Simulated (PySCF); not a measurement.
Isomers of C4H6O2, mass 86.037 u with the commonest isotopes. Level of theory: PBE0-D3(BJ)/def2-SVP geometry optimisation, gas phase in PySCF 2.14.0. One conformer each, none proved a minimum here; rigid rotors.

Problem. Order these by rotational constant B, largest first.
A. `[CH2:1]=[CH:2][O:3][C:4]([CH3:5])=[O:6]` with C1–C2–O3–C4 -179°, C2–O3–C4–C5 180°
B. `[CH3:1]/[CH:2]=[CH:3]/[C:4](=[O:5])[OH:6]` with C2–C3–C4–O5 180°, C3–C4–O6–H 180° (trans-2-butenoic acid)
C. `[CH3:1][CH2:2][O:3][CH:4]=[C:5]=[O:6]` with C1–C2–O3–C4 180°, C2–O3–C4–C5 3°
D. `[CH3:1][CH2:2][C:3](=[O:4])[CH:5]=[O:6]` with C1–C2–C3–O4 1°, C2–C3–C5–O6 0°

Solution. D (2504 MHz), A (2250 MHz), B (1939 MHz), C (1878 MHz).

Problem. Order these by dipole moment, smallest first.
A. `[CH3:1][CH2:2][O:3][CH:4]=[C:5]=[O:6]` with C1–C2–O3–C4 180°, C2–O3–C4–C5 3°
B. `[CH3:1][CH2:2][C:3](=[O:4])[CH:5]=[O:6]` with C1–C2–C3–O4 1°, C2–C3–C5–O6 0°
C. `[CH2:1]=[CH:2][O:3][C:4]([CH3:5])=[O:6]` with C1–C2–O3–C4 -179°, C2–O3–C4–C5 180°
D. `[CH3:1]/[CH:2]=[CH:3]/[C:4](=[O:5])[OH:6]` with C2–C3–C4–O5 180°, C3–C4–O6–H 180° (trans-2-butenoic acid)

Solution. B (1.02 D), A (1.17 D), C (1.70 D), D (2.67 D).

Problem. Order these by rotational constant A, smallest first.
A. `[CH3:1][CH2:2][O:3][CH:4]=[C:5]=[O:6]` with C1–C2–O3–C4 180°, C2–O3–C4–C5 3°
B. `[CH2:1]=[CH:2][O:3][C:4]([CH3:5])=[O:6]` with C1–C2–O3–C4 -179°, C2–O3–C4–C5 180°
C. `[CH3:1][CH2:2][C:3](=[O:4])[CH:5]=[O:6]` with C1–C2–C3–O4 1°, C2–C3–C5–O6 0°

Solution. C (6744 MHz), B (9461 MHz), A (10014 MHz).

```json
{"SMILES": "C=COC(C)=O", "point group": "–", "Ia (u·Å²)": "53.42", "Ib (u·Å²)": "224.60", "Ic (u·Å²)": "274.85", "κ": "-0.89", "μa (D)": "0.02", "μb (D)": "1.70", "μc (D)": "0.00"}
{"SMILES": "CCOC=C=O", "point group": "near Cs", "Ia (u·Å²)": "50.47", "Ib (u·Å²)": "269.14", "Ic (u·Å²)": "313.17", "κ": "-0.94", "μa (D)": "1.17", "μb (D)": "0.02", "μc (D)": "0.04"}
{"SMILES": "CCC(=O)C=O", "point group": "Cs", "Ia (u·Å²)": "74.94", "Ib (u·Å²)": "201.83", "Ic (u·Å²)": "270.57", "κ": "-0.74", "μa (D)": "0.69", "μb (D)": "0.75", "μc (D)": "0.01"}
{"SMILES": "C/C=C/C(=O)O", "point group": "Cs", "Ia (u·Å²)": "50.64", "Ib (u·Å²)": "260.61", "Ic (u·Å²)": "308.12", "κ": "-0.93", "μa (D)": "2.19", "μb (D)": "1.54", "μc (D)": "0.01"}
```

Run times: 4 timed runs behind this (PBE0-D3(BJ)/def2-SVP geometry optimisation; inputs of 12 atoms) took 34 to 62 s of wall time each, on one thread of Arm Neoverse N1 or Arm Neoverse V1 (where recorded). Some hosts were shared, so the times are rough.
